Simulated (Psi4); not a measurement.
# UB3LYP/cc-pVTZ run of BF2 (SMILES F[B]F)

Aim: the energy change on altering one bond length of BF2 at UB3LYP/cc-pVTZ, from 2 runs. 

Program for the calculation: Psi4 1.11.

1 further run of the same task is left out (set aside as unsound or not needed).

## (1) The system as given

BF2 has 3 atoms, charge 0, and is taken as a doublet. SMILES: `F[B]F`. Geometry: relaxed at PBE0-D4/def2-TZVP.

Bond lengths: F1–B2 1.306 Å, B2–F3 1.306 Å. Angles: F1–B2–F3 121.1°.

## (2) A single-point energy at UB3LYP/cc-pVTZ

File job.py:

```python
import psi4

psi4.set_memory('1600 MB')
psi4.set_num_threads(1)
psi4.core.set_output_file('run.log', False)

geom = psi4.geometry("""
0 2
F      0.513100    -1.044300     0.160000
B      0.279000     0.240500     0.181300
F     -0.802900     0.738900    -0.354600
symmetry c1
no_reorient
no_com
""")

options = {'basis': 'cc-pVTZ', 'reference': 'uks', 'puream': True, 'e_convergence': 1e-09, 'd_convergence': 1e-08, 'scf_type': 'pk', 'dft_radial_points': 99, 'dft_spherical_points': 590, 'maxiter': 200}
psi4.set_options(options)

e_tot, wfn = psi4.energy("b3lyp", molecule=geom, return_wfn=True)
psi4.oeprop(wfn, "LOWDIN_CHARGES", "QUADRUPOLE", "WIBERG_LOWDIN_INDICES")
print('E =', round(e_tot, 9))
```

The run is started by

```console
$ python job.py
```

run.log, cut to the lines that bear on the results:

```text
[...]
  Running in c1 symmetry.
[...]
  Nuclear repulsion =   55.302284297814481
[...]
  Multiplicity = 2
[...]
  Nalpha       = 12
  Nbeta        = 11
[...]
    Number of basis functions: 90
[...]
   @UKS iter   1:  -224.59227868623688   -4.15600e-01   5.63680e-03 DIIS/ADIIS
[...]
   @UKS iter  11:  -224.66311178415012   -9.09495e-13   3.51514e-09 DIIS
[...]
   @S^2 Observed:                7.513566591E-01
[...]
    Orbital Energies [Eh]
    ---------------------
    Alpha Occupied:
       1A    -24.730162     2A    -24.730146     3A     -6.887759
       4A     -1.271292     5A     -1.245985     6A     -0.608405
       7A     -0.568359     8A     -0.521197     9A     -0.520460
      10A     -0.467621    11A     -0.456052    12A     -0.252839
    Alpha Virtual:
      13A     -0.030825    14A      0.094265    15A      0.102609
      16A      0.160299    17A      0.167031    18A      0.324950
      19A      0.351763    20A      0.409058    21A      0.467483
      22A      0.486309    23A      0.503497    24A      0.596594
      25A      0.800978    26A      0.810510    27A      0.820683
[...]
  @UKS Final Energy:  -224.66311178415012
   => Energetics <=
    Nuclear Repulsion Energy =             55.3022842978144809
    One-Electron Energy =                -421.2337067723947825
    Two-Electron Energy =                 161.4787809002485233
    DFT Exchange-Correlation Energy =     -20.2104702098183289
    Empirical Dispersion Energy =           0.0000000000000000
    VV10 Nonlocal Energy =                  0.0000000000000000
    Total Energy =                       -224.6631117841501180
[...]
 Multipole Moments:
 ------------------------------------------------------------------------------------
     Multipole            Electronic (a.u.)      Nuclear  (a.u.)        Total (a.u.)
 ------------------------------------------------------------------------------------
 L = 1.  Multiply by 2.5417464519 to convert [e a0] to [Debye]
 Dipole X            :          2.3640531           -2.2926157            0.0714374
 Dipole Y            :          2.9878548           -2.9217056            0.0661492
 Dipole Z            :          1.6435671           -1.5966296            0.0469375
 Magnitude           :                                                    0.1080840
 L = 2.  Multiply by 1.3450342976 to convert [e a0^2] to [Debye ang]
 Quadrupole XX       :        -42.4448228           30.5700475          -11.8747753
 Quadrupole XY       :         35.6145109          -35.0904999            0.5240110
[...]
```

On the terminal:

```text
E = -224.663111784
```

Run time: 11 s. Hardware: 1 thread of Intel Xeon Platinum 8488C (Sapphire Rapids), shared host; peak memory 0.73 GiB.

## (3) The distorted shape: energy and gradient at UB3LYP/cc-pVTZ

File job.py:

```python
import psi4

psi4.set_memory(1600000000)
psi4.set_num_threads(1)
psi4.core.set_output_file('bf2.out', False)

mol = psi4.geometry("""
0 2
F      1.10234528    -2.70188128     0.29027894
B      0.52723359     0.45447913     0.34260735
F     -1.51726111     1.39631863    -0.67009688
units au
symmetry c1
""")

psi4.set_options({
    'basis': 'cc-pVTZ',
    'reference': 'uks',
    'puream': True,
    'e_convergence': 1e-09,
    'd_convergence': 1e-08,
    'scf_type': 'pk',
    'dft_radial_points': 99,
    'dft_spherical_points': 590,
    'maxiter': 200,
})

result, w = psi4.gradient('b3lyp', molecule=mol, return_wfn=True)
psi4.oeprop(w, 'MAYER_INDICES', 'QUADRUPOLE', 'DIPOLE')
print('gradient / Eh bohr^-1')
print(result.np.round(6))
print(f'energy = {w.energy():.10f} Eh')
for k, v in sorted(psi4.core.scalar_variables().items()):
    print(f'{k:45s} {v:18.10f}')
```

The run is started by

```console
$ python job.py
```

bf2.out, cut to the lines that bear on the results:

```text
[...]
  Running in c1 symmetry.
[...]
  Nuclear repulsion =   48.593030248730507
[...]
  Multiplicity = 2
[...]
  Nalpha       = 12
  Nbeta        = 11
[...]
    Number of basis functions: 90
[...]
   @UKS iter   1:  -224.51471598018739   -5.82778e-01   6.01103e-03 ADIIS/DIIS
[...]
   @UKS iter  13:  -224.60533883155736   -1.62004e-12   2.44512e-09 DIIS
[...]
   @S^2 Observed:                7.530000511E-01
[...]
  @UKS Final Energy:  -224.60533883155736
   => Energetics <=
    Nuclear Repulsion Energy =             48.5930302487305070
    One-Electron Energy =                -408.1792860791515523
    Two-Electron Energy =                 155.0853741844909734
    DFT Exchange-Correlation Energy =     -20.1044571856272647
    Empirical Dispersion Energy =           0.0000000000000000
    VV10 Nonlocal Energy =                  0.0000000000000000
    Total Energy =                       -224.6053388315573613
[...]
  -Total Gradient:
     Atom            X                  Y                   Z
    ------   -----------------  -----------------  -----------------
       1        0.019125427046    -0.103098664647     0.000000000000
       2        0.005626979170     0.087815686168    -0.000000000000
       3       -0.024751330395     0.015290553743     0.000000000000
[...]
 Multipole Moments:
 ------------------------------------------------------------------------------------
     Multipole            Electronic (a.u.)      Nuclear  (a.u.)        Total (a.u.)
 ------------------------------------------------------------------------------------
 L = 1.  Multiply by 2.5417464519 to convert [e a0] to [Debye]
 Dipole X            :          0.0461339           -0.1503392           -0.1042053
 Dipole Y            :          0.9730628           -0.1858635            0.7871992
 Dipole Z            :         -0.0000000           -0.0000000           -0.0000000
 Magnitude           :                                                    0.7940664
 L = 2.  Multiply by 1.3450342976 to convert [e a0^2] to [Debye ang]
 Quadrupole XX       :        -49.7526269           37.4137990          -12.3388280
 Quadrupole XY       :         48.3718905          -47.2142017            1.1576889
[...]
```

On the terminal:

```text
gradient / Eh bohr^-1
[[ 0.019125 -0.103099  0.      ]
 [ 0.005627  0.087816 -0.      ]
 [-0.024751  0.015291  0.      ]]
energy = -224.6053388316 Eh
CURRENT ENERGY                                   -224.6053388316
CURRENT REFERENCE ENERGY                         -224.6053388316
DD SOLVATION ENERGY                                 0.0000000000
DFT FUNCTIONAL TOTAL ENERGY                      -224.6053388316
DFT TOTAL ENERGY                                 -224.6053388316
DFT VV10 ENERGY                                     0.0000000000
DFT XC ENERGY                                     -20.1044571856
GRID ELECTRONS ALPHA                               12.0000004749
GRID ELECTRONS BETA                                11.0000005184
GRID ELECTRONS TOTAL                               23.0000009933
NUCLEAR REPULSION ENERGY                           48.5930302487
ONE-ELECTRON ENERGY                              -408.1792860792
PCM POLARIZATION ENERGY                             0.0000000000
PE ENERGY                                           0.0000000000
SCF ITERATION ENERGY                             -224.6053388316
SCF ITERATIONS                                     13.0000000000
SCF TOTAL ENERGY                                 -224.6053388316
TWO-ELECTRON ENERGY                               155.0853741845
XC GRID RADIAL POINTS                              99.0000000000
XC GRID SPHERICAL POINTS                          590.0000000000
XC GRID TOTAL POINTS                           170676.0000000000
```

It took 19 s on 1 thread of Intel Xeon Platinum 8488C (Sapphire Rapids), shared host; peak memory 0.73 GiB.

## (4) Summary of results

At UB3LYP/cc-pVTZ:

| quantity | value |
| --- | --- |
| first shape: total energy | -224.66311 Eh |
| first shape: dipole moment | 0.27 D |
| first shape: HOMO energy (highest over α and β) | -6.88 eV |
| first shape: LUMO energy (lowest over α and β) | -2.64 eV |
| first shape: ⟨S²⟩ | 0.751 |
| distorted shape: total energy | -224.60534 Eh |
| distorted shape: dipole moment | 2.02 D |
| distorted shape: HOMO energy (highest over α and β) | -8.08 eV |
| distorted shape: LUMO energy (lowest over α and β) | -3.91 eV |
| distorted shape: ⟨S²⟩ | 0.753 |
| distorted shape: largest force on an atom | 5.392 eV/Å |
| energy change with the F1–B2 bond stretched from 1.306 to 1.698 Å | 1.572 eV |

With the F1–B2 bond stretched from 1.306 to 1.698 Å the energy rises by 1.57 eV (152 kJ/mol). The first shape isn't relaxed at this level, so the change isn't measured from a minimum.
